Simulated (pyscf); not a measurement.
Thermochemistry of product channels of HO–In (SMILES [OH][In]) [singlet] + H₂S (SMILES S) on the singlet surface, in kcal/mol, from ωB97M-D3(BJ)/def2-TZVP energies (ideal gas, 1 atm, RRHO with modes under 100 cm⁻¹ raised to 100, one conformer, R ln 2 for chiral ones without a mode under 150 cm⁻¹). Single points on ωB97X-D3(BJ)/def2-SVP structures (PySCF, gas phase).

```
products                                                     ΔE  ΔH(298 K)  ΔG(600 K)  ΔG(1200 K)
--------------------------------------------------------  -----  ---------  ---------  ----------
HS–In (SMILES [SH][In]) [singlet] + H₂O (SMILES O)         -8.7       -6.7       -6.6        -6.3
HO–In=S (SMILES [OH][In]=[S]) + H₂ (SMILES [H][H])        +21.1      +20.0      +24.8       +28.0
O=In–SH (SMILES [O]=[In][SH]) + H₂ (SMILES [H][H])        +53.3      +50.5      +54.6       +57.0
HO–InH–SH (SMILES [OH][InH][SH])                           -5.1       -4.7      +14.7       +32.2
HS–O–In (SMILES S[O][In]) [singlet] + H₂ (SMILES [H][H])  +30.7      +28.3      +32.5       +35.3
```

These are energies of the channels, which say nothing of barriers. Elements past Kr carry the def2 core potentials, without spin-orbit coupling.
